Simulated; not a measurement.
# C3H8O2: geometry optimisation, by script

What geometry does C3H8O2 take? A script is to give a geometry optimisation; the system is C3H8O2.

All numbers are computed with an electronic-structure code, driven from Python. Level of theory: r2SCAN/def2-SVP.

### 1 The system

Bond lengths: C1–C2 1.468 Å, C2–O3 1.416 Å, O3–C4 1.399 Å, C4–O5 1.362 Å, C1–H6 1.160 Å, C1–H7 1.103 Å, C1–H8 1.044 Å, C2–H9 1.141 Å, C2–H10 1.083 Å, C4–H11 1.160 Å, C4–H12 1.089 Å, O5–H13 0.914 Å. Angles (14 of 20 angles, heavy atoms first): C1–C2–O3 108.7°, C2–O3–C4 115.4°, O3–C4–O5 115.4°, C1–C2–H9 107.7°, C1–C2–H10 113.4°, O3–C2–H9 108.6°, O3–C2–H10 112.1°, C2–C1–H6 110.6°, C2–C1–H7 112.0°, C2–C1–H8 113.8°, O3–C4–H11 105.6°, O3–C4–H12 108.1°, O5–C4–H11 110.2°, O5–C4–H12 111.9°.

The script holds or builds the structure itself.

### 2 The script

The input, opt_c3h8o2.py:

```python
"""Minimum-energy structure of C3H8O2."""

import itertools

import dft as az
from ase.data import atomic_numbers, covalent_radii
import numpy as np


def main() -> None:
    geometry = (
        az.Crystal.molecule()
        .atom("C", [-1.2835, 0.6222, 0.9285])
        .atom("C", [0.1689, 0.6191, 0.7152])
        .atom("O", [0.5759, -0.6971, 0.3868])
        .atom("C", [0.5683, -1.0037, -0.9784])
        .atom("O", [1.4868, -0.337, -1.7316])
        .atom("H", [-1.646, 1.6738, 1.2561])
        .atom("H", [-1.8386, 0.4403, -0.0066])
        .atom("H", [-1.6053, -0.0594, 1.6507])
        .atom("H", [0.6648, 0.9182, 1.6979])
        .atom("H", [0.4969, 1.3432, -0.021])
        .atom("H", [-0.505, -0.7624, -1.3474])
        .atom("H", [0.6631, -2.0831, -1.0832])
        .atom("H", [2.2741, -0.7087, -1.4522])
    )

    job = geometry.calculation()
    job = job.basis(gaussian="def2-SVP").functional("r2SCAN")
    symbols = [site.symbol for site in geometry.cartesian_sites]
    start = np.array([site.position_ang for site in geometry.cartesian_sites], dtype=float)
    report = job.relax(force_tolerance=0.02).run().report
    end = np.array(report["positions_ang"])

    print(f"E = {report['free_energy_ev']:.6f} eV = {report['free_energy_ev'] / 27.211386246:.7f} Ha")
    print("converged:", report["converged"], " doubts:", report["published_state_doubts"] or "none")

    # pairs closer than 1.2 times the sum of covalent radii, before or after
    radius = [covalent_radii[atomic_numbers[s]] for s in symbols]
    span = lambda where, i, j: np.linalg.norm(where[i] - where[j])
    bonded = [(i, j) for i, j in itertools.combinations(range(len(symbols)), 2) if min(span(start, i, j), span(end, i, j)) < 1.2 * (radius[i] + radius[j])]
    print("pair        before    after (A)")
    for i, j in bonded:
        print(f"{symbols[i]}{i}-{symbols[j]}{j}".ljust(10), f"{span(start, i, j):8.4f} {span(end, i, j):8.4f}")
    for first, second in list(itertools.combinations(bonded, 2)):
        shared = set(first) & set(second)
        if shared and symbols[(j := shared.pop())] != "H":
            i, k = sorted((set(first) | set(second)) - {j})
            u, v = end[i] - end[j], end[k] - end[j]
            angle = np.degrees(np.arccos(np.clip(u @ v / np.linalg.norm(u) / np.linalg.norm(v), -1, 1)))
            print(f"final angle {symbols[i]}{i}-{symbols[j]}{j}-{symbols[k]}{k}: {angle:.2f} deg")


if __name__ == "__main__":
    main()
```

### 3 The input behind the calls

The package turns the script's settings into the engine's input:

```yaml
crystal:
  periodic: [false, false, false]
  atoms:
    - { symbol: C, position_ang: [-1.2835, 0.6222, 0.9285] }
    - { symbol: C, position_ang: [0.1689, 0.6191, 0.7152] }
    - { symbol: O, position_ang: [0.5759, -0.6971, 0.3868] }
    - { symbol: C, position_ang: [0.5683, -1.0037, -0.9784] }
    - { symbol: O, position_ang: [1.4868, -0.337, -1.7316] }
    - { symbol: H, position_ang: [-1.646, 1.6738, 1.2561] }
    - { symbol: H, position_ang: [-1.8386, 0.4403, -0.0066] }
    - { symbol: H, position_ang: [-1.6053, -0.0594, 1.6507] }
    - { symbol: H, position_ang: [0.6648, 0.9182, 1.6979] }
    - { symbol: H, position_ang: [0.4969, 1.3432, -0.021] }
    - { symbol: H, position_ang: [-0.505, -0.7624, -1.3474] }
    - { symbol: H, position_ang: [0.6631, -2.0831, -1.0832] }
    - { symbol: H, position_ang: [2.2741, -0.7087, -1.4522] }
basis:
  gaussian:
    orbitals: def2-SVP
hamiltonian:
  xc: r2scan
relax:
  f_tol: 0.02
```

### 4 The run

Run with:

```sh
python opt_c3h8o2.py
```

The log of the run:

```text
E = -7325.577464 eV = -269.2100063 Ha
converged: True  doubts: none
pair        before    after (A)
C0-C1        1.4680   1.5187
C0-H5        1.1596   1.1017
C0-H6        1.1026   1.1016
C0-H7        1.0439   1.1009
C1-O2        1.4163   1.4255
C1-H8        1.1406   1.1022
C1-H9        1.0835   1.1056
O2-C3        1.3992   1.3977
C3-O4        1.3621   1.3992
C3-H10       1.1603   1.1070
C3-H11       1.0886   1.1064
O4-H12       0.9144   0.9682
final angle C1-C0-H5: 110.54 deg
final angle C1-C0-H6: 111.68 deg
final angle C1-C0-H7: 110.46 deg
final angle C0-C1-O2: 111.98 deg
final angle C0-C1-H8: 110.23 deg
final angle C0-C1-H9: 111.45 deg
final angle H5-C0-H6: 107.55 deg
final angle H5-C0-H7: 108.41 deg
final angle H6-C0-H7: 108.09 deg
final angle O2-C1-H8: 106.03 deg
final angle O2-C1-H9: 109.62 deg
final angle C1-O2-C3: 113.99 deg
final angle H8-C1-H9: 107.28 deg
final angle O2-C3-O4: 113.16 deg
final angle O2-C3-H10: 112.08 deg
final angle O2-C3-H11: 105.04 deg
final angle O4-C3-H10: 105.26 deg
final angle O4-C3-H11: 112.28 deg
final angle C3-O4-H12: 106.86 deg
final angle H10-C3-H11: 109.10 deg
```

It took 20 s on 1 thread of Intel Xeon 6975P-C (Granite Rapids), shared host; peak memory 0.24 GiB.

Lines on the test bed's own set-up are left out of the output.

### 5 Size and end state of the run

The report of the run holds:

```csv
item,value
SCF cycles in all,71
orbitals,110
total energy (eV),-7325.57746
```

### 6 The relaxation, step by step

Relaxation path:

```csv
step,energy from step 1 (eV),largest force component (eV/Å)
1,0.0000,3.5150
2,-0.4082,1.2443
3,-0.4606,0.2169
4,-0.4627,0.0773
5,-0.4629,0.0281
6,-0.4630,0.0080
```

Step 1 is the start.

Before: Bond lengths: C1–C2 1.468 Å, C2–O3 1.416 Å, O3–C4 1.399 Å, C4–O5 1.362 Å, C1–H6 1.160 Å, C1–H7 1.103 Å, C1–H8 1.044 Å, C2–H9 1.141 Å, C2–H10 1.083 Å, C4–H11 1.160 Å, C4–H12 1.089 Å, O5–H13 0.914 Å. Angles (14 of 20 angles, heavy atoms first): C1–C2–O3 108.7°, C2–O3–C4 115.4°, O3–C4–O5 115.4°, C1–C2–H9 107.7°, C1–C2–H10 113.4°, O3–C2–H9 108.6°, O3–C2–H10 112.1°, C2–C1–H6 110.6°, C2–C1–H7 112.0°, C2–C1–H8 113.8°, O3–C4–H11 105.6°, O3–C4–H12 108.1°, O5–C4–H11 110.2°, O5–C4–H12 111.9°.

After: Bond lengths: C1–C2 1.519 Å, C2–O3 1.426 Å, O3–C4 1.398 Å, C4–O5 1.399 Å, C1–H6 1.102 Å, C1–H7 1.102 Å, C1–H8 1.101 Å, C2–H9 1.102 Å, C2–H10 1.106 Å, C4–H11 1.107 Å, C4–H12 1.106 Å, O5–H13 0.968 Å. Angles (14 of 20 angles, heavy atoms first): C1–C2–O3 112.0°, C2–O3–C4 114.0°, O3–C4–O5 113.2°, C1–C2–H9 110.2°, C1–C2–H10 111.5°, O3–C2–H9 106.0°, O3–C2–H10 109.6°, C2–C1–H6 110.5°, C2–C1–H7 111.7°, C2–C1–H8 110.5°, O3–C4–H11 112.1°, O3–C4–H12 105.0°, O5–C4–H11 105.3°, O5–C4–H12 112.3°.

### 7 Outcome

| quantity | value |
| --- | --- |
| total energy | -7325.5775 eV |
| dipole moment | 0.38 D |
| moves of the relaxation | 5 |
| energy gained | 0.463 eV |
| last largest force component | 0.0080 eV/Å |

**Reading.** After 5 moves the largest shift is 0.152 Å, of atom 13 (H). The end point is the stationary point reached from this start; no frequency run checks that it is a minimum, and the basis set is modest.
